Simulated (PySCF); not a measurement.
**One shape, several levels: C2H4O (acetaldehyde)**

Wanted: a comparison of 6 runs (HF/STO-3G, HF/3-21G, B3LYP/6-31G*, M06-2X/def2-SVPD, M06-L/def2-SVPD, SCS-MP2/def2-SVPD) of C2H4O (acetaldehyde). 

Program for the calculation: PySCF 2.14.0.

1 further run of the same task is left out (set aside as unsound or not needed).

## Step 1: Starting point

C2H4O: 7 atoms, total charge 0, spin state singlet. As SMILES, `CC=O`. The coordinates come from a PBE0-D4/def2-TZVP relaxation.

Bond lengths: C1–C2 1.494 Å, C2–O3 1.200 Å, C1–H4 1.095 Å, C1–H5 1.089 Å, C1–H6 1.095 Å, C2–H7 1.113 Å. Angles: C1–C2–O3 124.8°, C1–C2–H7 115.0°, O3–C2–H7 120.2°, C2–C1–H4 109.4°, C2–C1–H5 110.9°, C2–C1–H6 109.4°, H4–C1–H5 110.2°, H4–C1–H6 106.5°, H5–C1–H6 110.2°.

## Step 2: A single-point energy at HF/STO-3G (run 1)

job.py reads:

```python
# CC=O
from pyscf import gto

molecule = gto.Mole()
molecule.atom = '''
C   -0.499870   0.318980  -0.256180
C    0.667960  -0.423170   0.307880
O    1.559240  -0.892950  -0.343730
H   -1.426940  -0.181110   0.041630
H   -0.436060   0.378160  -1.341720
H   -0.535360   1.324010   0.176110
H    0.671030  -0.523920   1.416030
'''
molecule.basis = 'sto-3g'
molecule.verbose = 4
molecule.spin = 0
molecule.max_memory = 1860
molecule.build()

mf = molecule.RHF()
mf.conv_tol = 1e-10
mf.kernel()
if not mf.converged:
    mf = mf.newton().run(mf.mo_coeff, mf.mo_occ)

energy = mf.e_tot
print('E = %.10f Eh' % energy)
```

Started as:

```sh
OMP_NUM_THREADS=1 python job.py
```

Standard output:

```text
PySCF version 2.14.0

[INPUT] num. atoms = 7
[INPUT] num. electrons = 24
[INPUT] charge = 0
[INPUT] spin (= nelec alpha-beta = 2S) = 0
[INPUT] symmetry False subgroup None
[INPUT] Mole.unit = angstrom
[INPUT] Symbol           X                Y                Z      unit          X                Y                Z       unit  Magmom
[INPUT]  1 C     -0.499870000000   0.318980000000  -0.256180000000 AA   -0.944617397886   0.602784839214  -0.484110038591 Bohr   0.0
[INPUT]  2 C      0.667960000000  -0.423170000000   0.307880000000 AA    1.262261462164  -0.799675404132   0.581808879231 Bohr   0.0
[INPUT]  3 O      1.559240000000  -0.892950000000  -0.343730000000 AA    2.946536562467  -1.687430942930  -0.649555560797 Bohr   0.0
[INPUT]  4 H     -1.426940000000  -0.181110000000   0.041630000000 AA   -2.696525796187  -0.342248298420   0.078669298566 Bohr   0.0
[INPUT]  5 H     -0.436060000000   0.378160000000  -1.341720000000 AA   -0.824033973878   0.714618831266  -2.535483335851 Bohr   0.0
[INPUT]  6 H     -0.535360000000   1.324010000000   0.176110000000 AA   -1.011683778047   2.502016286185   0.332799667797 Bohr   0.0
[INPUT]  7 H      0.671030000000  -0.523920000000   1.416030000000 AA    1.268062921367  -0.990065311182   2.675908884168 Bohr   0.0

nuclear repulsion = 69.9981840959769
number of shells = 13
number of NR pGTOs = 57
number of NR cGTOs = 19
basis = sto-3g
ecp = {}

******** <class 'pyscf.scf.hf.RHF'> ********
method = RHF
initial guess = minao
damping factor = 0
level_shift factor = 0
DIIS = <class 'pyscf.scf.diis.CDIIS'>
diis_start_cycle = 1
diis_space = 8
diis_damp = 0
SCF conv_tol = 1e-10
SCF conv_tol_grad = None
SCF max_cycles = 50
direct_scf = True
direct_scf_tol = 1e-13
Set gradient conv threshold to 1e-05
Initial guess from minao.
init E= -151.350409044964
  HOMO = -0.245366224699877  LUMO = 0.117370564678517  gap/eV = 9.87057
cycle= 1 E= -150.788664721157  delta_E= 0.562  |g|= 0.634  |ddm|= 3.17
  HOMO = -0.163229093123101  LUMO = 0.296107345820313  gap/eV = 12.49918
cycle= 2 E= -150.88374997431  delta_E= -0.0951  |g|= 0.484  |ddm|= 1.29
  HOMO = -0.306037509040174  LUMO = 0.290709123906297  gap/eV = 16.23830
cycle= 3 E= -150.941650386084  delta_E= -0.0579  |g|= 0.0507  |ddm|= 0.515
  HOMO = -0.332622482322675  LUMO = 0.299596568614719  gap/eV = 17.20356
cycle= 4 E= -150.943410847981  delta_E= -0.00176  |g|= 0.0164  |ddm|= 0.129
  HOMO = -0.3339344399511  LUMO = 0.297082760186937  gap/eV = 17.17085
cycle= 5 E= -150.943602735155  delta_E= -0.000192  |g|= 0.00525  |ddm|= 0.0446
  HOMO = -0.335808818957986  LUMO = 0.297705565723358  gap/eV = 17.23880
cycle= 6 E= -150.943617522597  delta_E= -1.48e-05  |g|= 0.00103  |ddm|= 0.013
  HOMO = -0.336329568807953  LUMO = 0.297856488870737  gap/eV = 17.25708
cycle= 7 E= -150.943618018124  delta_E= -4.96e-07  |g|= 0.00015  |ddm|= 0.00265
  HOMO = -0.336259749787059  LUMO = 0.297804996451606  gap/eV = 17.25378
cycle= 8 E= -150.94361803046  delta_E= -1.23e-08  |g|= 1.28e-05  |ddm|= 0.000391
  HOMO = -0.336255617981506  LUMO = 0.297814834673675  gap/eV = 17.25394
cycle= 9 E= -150.943618030546  delta_E= -8.59e-11  |g|= 1.38e-06  |ddm|= 3.6e-05
  HOMO = -0.336256015758714  LUMO = 0.297814065784083  gap/eV = 17.25393
Extra cycle  E= -150.943618030546  delta_E= -2.84e-13  |g|= 4.38e-07  |ddm|= 2.42e-06
converged SCF energy = -150.943618030546
E = -150.9436180305 Eh
```

Wall time 0.6 s (1 thread of Arm Neoverse V2, shared host); peak memory 0.12 GiB.

## Step 3: The energy at HF/3-21G (run 2)

calc.py reads:

```python
from pyscf import gto

mol = gto.Mole()
mol.atom = '''
C   -0.499870   0.318980  -0.256180
C    0.667960  -0.423170   0.307880
O    1.559240  -0.892950  -0.343730
H   -1.426940  -0.181110   0.041630
H   -0.436060   0.378160  -1.341720
H   -0.535360   1.324010   0.176110
H    0.671030  -0.523920   1.416030
'''
mol.max_memory = 1860
mol.verbose = 4
mol.charge = 0
mol.spin = 0
mol.basis = '3-21g'
mol.build()

myscf = mol.RHF()
myscf.conv_tol = 1e-10
myscf.kernel()
if not myscf.converged:
    myscf = myscf.newton().run(myscf.mo_coeff, myscf.mo_occ)

e_final = myscf.e_tot
print('Final energy', e_final)
```

Started as:

```sh
OMP_NUM_THREADS=1 python calc.py
```

Standard output:

```text
PySCF version 2.14.0

[INPUT] num. atoms = 7
[INPUT] num. electrons = 24
[INPUT] charge = 0
[INPUT] spin (= nelec alpha-beta = 2S) = 0
[INPUT] symmetry False subgroup None
[INPUT] Mole.unit = angstrom
[INPUT] Symbol           X                Y                Z      unit          X                Y                Z       unit  Magmom
[INPUT]  1 C     -0.499870000000   0.318980000000  -0.256180000000 AA   -0.944617397886   0.602784839214  -0.484110038591 Bohr   0.0
[INPUT]  2 C      0.667960000000  -0.423170000000   0.307880000000 AA    1.262261462164  -0.799675404132   0.581808879231 Bohr   0.0
[INPUT]  3 O      1.559240000000  -0.892950000000  -0.343730000000 AA    2.946536562467  -1.687430942930  -0.649555560797 Bohr   0.0
[INPUT]  4 H     -1.426940000000  -0.181110000000   0.041630000000 AA   -2.696525796187  -0.342248298420   0.078669298566 Bohr   0.0
[INPUT]  5 H     -0.436060000000   0.378160000000  -1.341720000000 AA   -0.824033973878   0.714618831266  -2.535483335851 Bohr   0.0
[INPUT]  6 H     -0.535360000000   1.324010000000   0.176110000000 AA   -1.011683778047   2.502016286185   0.332799667797 Bohr   0.0
[INPUT]  7 H      0.671030000000  -0.523920000000   1.416030000000 AA    1.268062921367  -0.990065311182   2.675908884168 Bohr   0.0

nuclear repulsion = 69.9981840959769
number of shells = 23
number of NR pGTOs = 57
number of NR cGTOs = 35
basis = 3-21g
ecp = {}

******** <class 'pyscf.scf.hf.RHF'> ********
method = RHF
initial guess = minao
damping factor = 0
level_shift factor = 0
DIIS = <class 'pyscf.scf.diis.CDIIS'>
diis_start_cycle = 1
diis_space = 8
diis_damp = 0
SCF conv_tol = 1e-10
SCF conv_tol_grad = None
SCF max_cycles = 50
direct_scf = True
direct_scf_tol = 1e-13
Set gradient conv threshold to 1e-05
[... 1 set-up line as earlier in the session ...]
init E= -152.369405112206
  HOMO = -0.299120665662002  LUMO = 0.025918116849275  gap/eV = 8.84476
cycle= 1 E= -151.933348217208  delta_E= 0.436  |g|= 0.688  |ddm|= 2.37
  HOMO = -0.310818227690005  LUMO = 0.139314299963979  gap/eV = 12.24873
cycle= 2 E= -151.98953645304  delta_E= -0.0562  |g|= 0.604  |ddm|=  1.1
  HOMO = -0.40385466384641  LUMO = 0.145754135471179  gap/eV = 14.95562
cycle= 3 E= -152.052642695981  delta_E= -0.0631  |g|= 0.0471  |ddm|= 0.595
  HOMO = -0.405413742064684  LUMO = 0.166365330724477  gap/eV = 15.55890
cycle= 4 E= -152.054095079011  delta_E= -0.00145  |g|= 0.0188  |ddm|= 0.129
  HOMO = -0.412362902691911  LUMO = 0.162835109239611  gap/eV = 15.65194
cycle= 5 E= -152.054327561616  delta_E= -0.000232  |g|= 0.0086  |ddm|= 0.0582
  HOMO = -0.413495109792477  LUMO = 0.164201087898931  gap/eV = 15.71991
cycle= 6 E= -152.054377726993  delta_E= -5.02e-05  |g|= 0.00209  |ddm|= 0.0295
  HOMO = -0.414021152144529  LUMO = 0.164399305775756  gap/eV = 15.73962
cycle= 7 E= -152.054379821071  delta_E= -2.09e-06  |g|= 0.000276  |ddm|= 0.00454
  HOMO = -0.414020762514654  LUMO = 0.164316330271929  gap/eV = 15.73735
cycle= 8 E= -152.054379863027  delta_E= -4.2e-08  |g|= 4.76e-05  |ddm|= 0.000777
  HOMO = -0.414011338006989  LUMO = 0.164323902482307  gap/eV = 15.73730
cycle= 9 E= -152.054379864199  delta_E= -1.17e-09  |g|= 1.19e-05  |ddm|= 0.000132
  HOMO = -0.414012357798839  LUMO = 0.164323240995102  gap/eV = 15.73731
cycle= 10 E= -152.054379864245  delta_E= -4.65e-11  |g|= 2.41e-06  |ddm|= 1.87e-05
  HOMO = -0.414012561577755  LUMO = 0.164323122055049  gap/eV = 15.73732
Extra cycle  E= -152.054379864247  delta_E= -1.93e-12  |g|= 1.09e-06  |ddm|= 3.38e-06
converged SCF energy = -152.054379864247
Final energy -152.054379864247
```

Run time: 0.6 s. Hardware: 1 thread of Arm Neoverse V2, shared host; peak memory 0.12 GiB.

## Step 4: The energy at B3LYP/6-31G(d) (spherical functions) (run 3)

run.py reads:

```python
from pyscf import gto, dft

mol = gto.M(
    atom='''
C     -0.944617     0.602785    -0.484110
C      1.262261    -0.799675     0.581809
O      2.946537    -1.687431    -0.649556
H     -2.696526    -0.342248     0.078669
H     -0.824034     0.714619    -2.535483
H     -1.011684     2.502016     0.332800
H      1.268063    -0.990065     2.675909
''',
    spin=0,
    max_memory=1860,
    unit='bohr',
    basis='6-31g*',
    verbose=3,
)

mf = dft.RKS(mol, xc='b3lyp')
mf.conv_tol = 1e-10
mf.grids.level = 5
mf.kernel()
if not mf.converged:
    mf = mf.newton().run(mf.mo_coeff, mf.mo_occ)

e_final = mf.e_tot
print('Final energy', e_final)
```

Started as:

```sh
OMP_NUM_THREADS=1 python run.py
```

Standard output:

```text
converged SCF energy = -153.826828652594
Final energy -153.82682865259443
```

Wall time 6.3 s (1 thread of Arm Neoverse V2, shared host); peak memory 0.28 GiB.

Runs 4 to 5 aren't shown in full; the table further down has their settings and results.

## Step 5: The energy at SCS-MP2/def2-SVPD (run 6)

job.py reads:

```python
from pyscf import gto, mp

mol = gto.M(
    atom='''
C     -0.499870     0.318980    -0.256180
C      0.667960    -0.423170     0.307880
O      1.559240    -0.892950    -0.343730
H     -1.426940    -0.181110     0.041630
H     -0.436060     0.378160    -1.341720
H     -0.535360     1.324010     0.176110
H      0.671030    -0.523920     1.416030
''',
    basis='def2-svpd',
    verbose=4,
    max_memory=1860,
    charge=0,
)

calc0 = mol.RHF()
calc0.conv_tol = 1e-10
calc0.kernel()
if not calc0.converged:
    calc0 = calc0.newton().run(calc0.mo_coeff, calc0.mo_occ)

pt = mp.MP2(calc0, frozen=3).run()
energy = calc0.e_tot + 1.2 * pt.e_corr_os + pt.e_corr_ss / 3
print('Final energy', energy)
```

Started as:

```sh
OMP_NUM_THREADS=1 python job.py
```

Standard output:

```text
PySCF version 2.14.0

[INPUT] num. atoms = 7
[INPUT] num. electrons = 24
[INPUT] charge = 0
[INPUT] spin (= nelec alpha-beta = 2S) = 0
[INPUT] symmetry False subgroup None
[INPUT] Mole.unit = angstrom
[INPUT] Symbol           X                Y                Z      unit          X                Y                Z       unit  Magmom
[INPUT]  1 C     -0.499870000000   0.318980000000  -0.256180000000 AA   -0.944617397886   0.602784839214  -0.484110038591 Bohr   0.0
[INPUT]  2 C      0.667960000000  -0.423170000000   0.307880000000 AA    1.262261462164  -0.799675404132   0.581808879231 Bohr   0.0
[INPUT]  3 O      1.559240000000  -0.892950000000  -0.343730000000 AA    2.946536562467  -1.687430942930  -0.649555560797 Bohr   0.0
[INPUT]  4 H     -1.426940000000  -0.181110000000   0.041630000000 AA   -2.696525796187  -0.342248298420   0.078669298566 Bohr   0.0
[INPUT]  5 H     -0.436060000000   0.378160000000  -1.341720000000 AA   -0.824033973878   0.714618831266  -2.535483335851 Bohr   0.0
[INPUT]  6 H     -0.535360000000   1.324010000000   0.176110000000 AA   -1.011683778047   2.502016286185   0.332799667797 Bohr   0.0
[INPUT]  7 H      0.671030000000  -0.523920000000   1.416030000000 AA    1.268062921367  -0.990065311182   2.675908884168 Bohr   0.0

nuclear repulsion = 69.9981840959769
number of shells = 41
number of NR pGTOs = 133
number of NR cGTOs = 95
basis = def2-svpd
ecp = {}

******** <class 'pyscf.scf.hf.RHF'> ********
method = RHF
initial guess = minao
damping factor = 0
level_shift factor = 0
DIIS = <class 'pyscf.scf.diis.CDIIS'>
diis_start_cycle = 1
diis_space = 8
diis_damp = 0
SCF conv_tol = 1e-10
SCF conv_tol_grad = None
SCF max_cycles = 50
direct_scf = True
direct_scf_tol = 1e-13
Set gradient conv threshold to 1e-05
[... 1 set-up line as earlier in the session ...]
init E= -153.122052642701
  HOMO = -0.308911747703397  LUMO = 0.00807462963928796  gap/eV = 8.62564
cycle= 1 E= -152.694212951611  delta_E= 0.428  |g|= 0.686  |ddm|= 2.79
  HOMO = -0.344630898663658  LUMO = 0.0777079838304058  gap/eV = 11.49243
cycle= 2 E= -152.749647341336  delta_E= -0.0554  |g|= 0.568  |ddm|= 0.999
  HOMO = -0.427582303859843  LUMO = 0.0925423741491898  gap/eV = 14.15331
cycle= 3 E= -152.808855788716  delta_E= -0.0592  |g|= 0.0538  |ddm|= 0.517
  HOMO = -0.421198242099227  LUMO = 0.0958211961998634  gap/eV = 14.06882
cycle= 4 E= -152.810312691671  delta_E= -0.00146  |g|= 0.0187  |ddm|= 0.123
  HOMO = -0.428324718731238  LUMO = 0.0957926219817482  gap/eV = 14.26196
cycle= 5 E= -152.810507887162  delta_E= -0.000195  |g|= 0.00786  |ddm|= 0.0421
  HOMO = -0.428676480373907  LUMO = 0.0959107497648271  gap/eV = 14.27475
cycle= 6 E= -152.810555317713  delta_E= -4.74e-05  |g|= 0.00294  |ddm|= 0.0233
  HOMO = -0.429570993065481  LUMO = 0.0960071390734409  gap/eV = 14.30171
cycle= 7 E= -152.810560807065  delta_E= -5.49e-06  |g|= 0.000663  |ddm|= 0.007
  HOMO = -0.429670618825985  LUMO = 0.0960319364852422  gap/eV = 14.30510
cycle= 8 E= -152.810561080221  delta_E= -2.73e-07  |g|= 9.03e-05  |ddm|= 0.00169
  HOMO = -0.429663750547248  LUMO = 0.0960340006549956  gap/eV = 14.30496
cycle= 9 E= -152.810561086017  delta_E= -5.8e-09  |g|= 1.82e-05  |ddm|= 0.000357
  HOMO = -0.429665076354904  LUMO = 0.0960340272532862  gap/eV = 14.30500
cycle= 10 E= -152.810561086226  delta_E= -2.08e-10  |g|= 3.89e-06  |ddm|= 6.07e-05
  HOMO = -0.429664780795735  LUMO = 0.0960341861146095  gap/eV = 14.30500
cycle= 11 E= -152.810561086232  delta_E= -6.14e-12  |g|= 1.29e-06  |ddm|= 9.83e-06
  HOMO = -0.429664812776259  LUMO = 0.096034142077305  gap/eV = 14.30500
Extra cycle  E= -152.810561086231  delta_E= 7.11e-13  |g|= 6.24e-07  |ddm|= 3.15e-06
converged SCF energy = -152.810561086231

******** <class 'pyscf.mp.mp2.RMP2'> ********
nocc = 9, nmo = 92
frozen orbitals 3
E(RMP2) = -153.285845920924  E_corr = -0.47528483469264
E(SCS-RMP2) = -153.28000949945  E_corr = -0.469448413219109
E_corr(same-spin) = -0.116415448167759
E_corr(oppo-spin) = -0.35886938652488
Final energy -153.28000949945027
```

Run time: 1.8 s. Hardware: 1 thread of Arm Neoverse V2, shared host; peak memory 0.22 GiB.

## Step 6: All runs side by side

```tsv
run	level	integration grid	frozen core orbitals	energy (Eh)	dipole moment (D) of the reference	HOMO energy (eV)	LUMO energy (eV)	wall time
1	HF/STO-3G	–	–	-150.943618	1.79	-9.15	8.10	0.6 s
2	HF/3-21G	–	–	-152.054380	2.96	-11.27	4.47	0.6 s
3	B3LYP/6-31G* (spherical functions)	5	–	-153.826829	2.61	-6.91	-0.48	6.3 s
4	M06-2X/def2-SVPD	5	–	-153.648813	2.93	-9.15	0.39	28 s
5	M06-L/def2-SVPD	5	–	-153.703515	2.83	-6.24	-1.59	30 s
6	SCS-MP2/def2-SVPD	–	3	-153.280009	3.26	-11.69	2.61	1.8 s
```

## Step 7: Results

| quantity | value |
| --- | --- |
| run 6: total energy | -153.28001 Eh |
| run 6: dipole moment (Hartree–Fock density) | 3.26 D |
| run 6: HOMO energy (Hartree–Fock orbitals) | -11.69 eV |
| run 6: LUMO energy (Hartree–Fock orbitals) | 2.61 eV |
| run 6: HOMO–LUMO gap (Hartree–Fock orbitals) | 14.30 eV |
| run 6: correlation energy (3 core orbitals frozen) | -469.4 mEh |

Over runs 1, 2, 3, 4, 5 the dipole moment (its size) runs from 1.79 D (HF/STO-3G) to 2.96 D (HF/3-21G). Over runs 1, 2, 3, 4, 5 the HOMO–LUMO gap runs from 4.65 eV (M06-L/def2-SVPD) to 17.25 eV (HF/STO-3G). The two ends differ in method and basis. Totals of different functionals can't be ranked against each other. In run 1 the basis is minimal, so the values are rough. All runs together took 67 s, the longest 30 s.
